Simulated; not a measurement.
# Volume per atom of Al (model structure, within 0.1 Å of Im-3m, No. 229, 3 atoms in the cell) at several levels of theory

No measured value is used here.

| level (code) | value (Å³/atom) |
|---|---|
| PBE | 16.93 |
| PBEsol | 16.58 |
| PBE-D3(BJ) | 16.16 |

The program's density-functional and Hartree–Fock values are scalar-relativistic unless marked +SOC, with PAW data made under PBE.

A model structure was made by putting elements into a prototype or built by hand; it is no filed structure, need not be a known phase, and can be a saddle point held by its symmetry.

The program is a first-principles code.
